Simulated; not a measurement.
Elastic constant C12 (GPa) of 31 elemental metals, computed with PBEsol (PAW) and with r²SCAN (PAW). The set holds measured phases with no doubt noted on the run or the magnetic state but for the caveats below. 5 more of the class have both values but aren't in it, for one of these reasons: built or high-temperature cells, doubts on the run or the magnetic state, unlike cells, values of zero, layered or molecular crystals. Solids without a value at one level (not run, failed, or a magnetic order lost), or held back for tests, aren't counted.

Every twentieth of the way through the set, in order of the shift (worked out from unrounded values):

```json
[
 {"solid": "hcp Be", "PBEsol": "22.0", "r²SCAN": "18.6", "shift (%)": "-15.4"},
 {"solid": "fcc Au", "PBEsol": "164", "r²SCAN": "144", "shift (%)": "-12.1"},
 {"solid": "fcc Ag", "PBEsol": "105", "r²SCAN": "92.7", "shift (%)": "-12.1"},
 {"solid": "hcp Tl", "PBEsol": "34.1", "r²SCAN": "30.0", "shift (%)": "-12.0"},
 {"solid": "bcc Rb", "PBEsol": "2.77", "r²SCAN": "2.44", "shift (%)": "-11.7"},
 {"solid": "bcc K", "PBEsol": "3.51", "r²SCAN": "3.21", "shift (%)": "-8.7"},
 {"solid": "fcc Pd", "PBEsol": "184", "r²SCAN": "170", "shift (%)": "-7.4"},
 {"solid": "hcp Zn", "PBEsol": "48.2", "r²SCAN": "45.0", "shift (%)": "-6.5"},
 {"solid": "hcp Zr", "PBEsol": "68.9", "r²SCAN": "65.1", "shift (%)": "-5.5"},
 {"solid": "fcc Sr", "PBEsol": "10.7", "r²SCAN": "10.2", "shift (%)": "-5.0"},
 {"solid": "fcc Rh", "PBEsol": "208", "r²SCAN": "199", "shift (%)": "-4.1"},
 {"solid": "fcc Pt", "PBEsol": "252", "r²SCAN": "242", "shift (%)": "-3.8"},
 {"solid": "hcp Ru", "PBEsol": "203", "r²SCAN": "198", "shift (%)": "-2.8"},
 {"solid": "fcc Cu", "PBEsol": "147", "r²SCAN": "143", "shift (%)": "-2.7"},
 {"solid": "hcp Os", "PBEsol": "241", "r²SCAN": "237", "shift (%)": "-1.4"},
 {"solid": "hcp Ti", "PBEsol": "89.4", "r²SCAN": "89.1", "shift (%)": "-0.3"},
 {"solid": "fcc Ca", "PBEsol": "15.4", "r²SCAN": "15.5", "shift (%)": "+0.8"},
 {"solid": "hcp Mg", "PBEsol": "25.1", "r²SCAN": "26.0", "shift (%)": "+3.7"},
 {"solid": "double-hcp La", "PBEsol": "15.7", "r²SCAN": "16.5", "shift (%)": "+5.0"},
 {"solid": "fcc Al", "PBEsol": "67.9", "r²SCAN": "73.3", "shift (%)": "+7.9"},
 {"solid": "hcp Y", "PBEsol": "24.6", "r²SCAN": "29.1", "shift (%)": "+18.6"}
]
```

The shift from PBEsol to r²SCAN has a median of -4.1 %, and eight in ten lie between -12.1 % and +5.0 %; r²SCAN is the larger in 8 of 31. Each level is at its own cell, so the shift holds the change of volume too.

The program's runs of these crystals have no spin polarisation. A magnetic state wasn't tried for fcc Pd, hcp Sc, fcc Pt, hcp Ti, hcp Y, fcc Rh with meta-GGA or hybrid levels, which favour moments.

Spin–orbit coupling is left out, also for the solids with elements from indium on (fcc Pt, hcp Os, bcc Ba, double-hcp La, hcp Tl, fcc Ir, hcp Re, bcc Cs, fcc Pb, fcc Au); its size isn't shown.

Each level is taken at its own relaxed cell. The program's density-functional and Hartree–Fock values are scalar-relativistic unless marked +SOC, with PAW data made under PBE.
